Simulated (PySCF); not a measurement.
Molecule: 3-Chlorothiophene (SMILES Clc1ccsc1).

Atom-mapped SMILES (the numbers label the heavy atoms): `[Cl:1][c:2]1[cH:3][cH:4][s:5][cH:6]1`; H(Xn) means a hydrogen on atom n.

Spin–spin couplings on one PBE0-D3(BJ)/def2-SVP geometry, PySCF, gas phase, non-relativistic, equivalent pairs averaged; isotopes ¹³C, ¹H, ³³S; functional B3LYP.

Problem. How do the couplings (Hz) change with the basis set? Times are CPU seconds on 1 thread of an Arm Neoverse V1, shared host. Far from the basis limit: pcJ-0, 6-31G*, def2-TZVP, cc-pVTZ.

Solution. 
| basis set | functions | ¹J(C6,H(C6)) | ¹J(C4,H(C4)) | ¹J(C3,H(C3)) | ¹J(C2,C6) | ¹J(C2,C3) | ¹J(C3,C4) | ¹J(S5,C6) | core-s |
| --- | --- | --- | --- | --- | --- | --- | --- | --- | --- |
| pcJ-0 | 95 | 184.2 | 179.1 | 170.0 | 58.9 | 58.3 | 54.2 | -33.7 | 13 |
| 6-31G* | 98 | 193.7 | 190.1 | 174.8 | 96.0 | 88.8 | 86.7 | -9.4 | 15 |
| pcJ-1 | 200 | 203.4 | 200.1 | 183.8 | 85.1 | 72.9 | 74.4 | -19.6 | 50 |
| def2-TZVP | 216 | 191.5 | 188.5 | 174.1 | 84.0 | 72.9 | 72.6 | -17.3 | 43 |
| cc-pVTZ | 230 | 183.2 | 180.6 | 165.1 | 97.5 | 72.7 | 81.8 | -18.0 | 46 |

The Fermi-contact term samples the wavefunction at the nucleus, which is why sets with added tight s functions (names with J) are made for couplings.
